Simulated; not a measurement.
Results of PBEsol (plane waves, PAW) for rock-salt VC.

A relaxed, unreconstructed slab of the (110) face has 24 atoms, two equal faces of 11.984 Å² each and an energy of -37591.2403 eV. A bulk cell of 4 atoms with the same orientation and in-plane k mesh has -6266.0609 eV. Energies are extrapolated to zero smearing.

Numerical settings: plane-wave cutoff 500 eV, 12×16×1 k mesh (along the axes of the cell as run), Fermi–Dirac smearing 0.05 eV, scalar-relativistic PAW data made under PBE.

Worked out: γ = (E_slab − N E_bulk per atom)/2A = [-37591.2403 − 24 × (-6266.0609/4)]/(2 × 11.984) = 0.2138 eV/Å². With 16.022 J/m² per eV/Å² this is 3.43 J/m², or 2.56 eV per surface cell and face.

The program is a quantum-chemistry and plane-wave code.
